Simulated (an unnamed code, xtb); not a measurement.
Two structures of C2F3O+

We compare I, a singlet given by its coordinates, with II, `O=C(F)[C+](F)F`, a singlet. Both are isolated ions in the gas phase, relaxed with B3LYP-D3(BJ)/def2-SVP; the shapes shown needn't be the lowest conformers.

I (Å):

```xyz
6

C    -0.4704    0.3550    0.6263
C    -0.7879    0.0542   -0.9894
F    -2.0690   -0.0939   -1.0453
F    -0.1245   -1.0207   -1.2552
F    -0.3546    1.1027   -1.6051
O    -0.2596    0.5549    1.6998
```

Close contacts (Å): C1–C2 1.67, C1–O6 1.11, C2–F3 1.29, C2–F4 1.29, C2–F5 1.29.

II (Å):

```csv
atom,x (Å),y (Å),z (Å)
C,-1.7605,0.2127,-0.4478
C,-0.9088,0.0472,-1.7402
F,-1.1161,-0.2803,0.5603
F,-1.3539,0.4603,-2.8156
F,0.2085,-0.4855,-1.7471
O,-2.8141,0.7250,-0.5107
```

Estimate which is lower in electronic energy at CCSD(T)/def2-SVP + ΔMP2/def2-TZVPP, and by roughly how much.

The CCSD(T)/def2-SVP + ΔMP2/def2-TZVPP calculation puts structure I lower, by 20.7 kcal/mol.

How the difference moves with the method:

```csv
level,geometry,E(II) − E(I) (kcal/mol),departure from the last row (kcal/mol),"job, with rough time for the two"
GFN2-xTB,GFN2-xTB,+15.9,−4.7,optimisation
HF/STO-3G,GFN2-xTB,+14.1,−6.6,"single point, 2.8 s"
r2SCAN-D4/def2-SVP,GFN2-xTB,+13.4,−7.3,"single point, 9.7 s"
B3LYP-D3(BJ)/def2-SVP,B3LYP-D3(BJ)/def2-SVP,+14.7,−6.0,"optimisation, 80 s"
HF/def2-SVP,B3LYP-D3(BJ)/def2-SVP,+22.4,+1.7,part of the CCSD(T) run
MP2/def2-SVP,B3LYP-D3(BJ)/def2-SVP,+23.2,+2.5,part of the CCSD(T) run
CCSD(T)/def2-SVP,B3LYP-D3(BJ)/def2-SVP,+21.8,+1.1,single point
CCSD(T)/def2-SVP + ΔMP2/def2-TZVPP,B3LYP-D3(BJ)/def2-SVP,+20.7,,"single point, 72 s"
```

None of the levels shown reverses the order. The largest departure from CCSD(T)/def2-SVP + ΔMP2/def2-TZVPP is that of r2SCAN-D4/def2-SVP, 7.3 kcal/mol. The last row adds to CCSD(T) the change of the MP2 difference between the two basis sets, here −1.1 kcal/mol.

With harmonic frequencies from B3LYP-D3(BJ)/def2-SVP (ideal gas, rigid rotor, one conformer each, 298.15 K, 1 atm): on the last row, ΔE + ΔZPE = +21.2 kcal/mol. A mode under 50 cm⁻¹ makes harmonic enthalpies and free energies unreliable, so none is given.

The correlated steps freeze 6 core orbitals. Codes used: unnamed code, xtb 6.7.1; the last row on 1 thread of Intel(R) Xeon(R) Processor @ 2.50GHz (Skylake/Cascade Lake) on a shared host.

Wall time of the runs with 6 atoms in the input: unnamed code (12 runs), 1.4 s to 3.2 min each. They ran on one thread of Intel Xeon at 2.5 GHz (Skylake/Cascade Lake). Each time covers all that its run computed. The machines were shared, so the times are rough. The unnamed code was a development build.
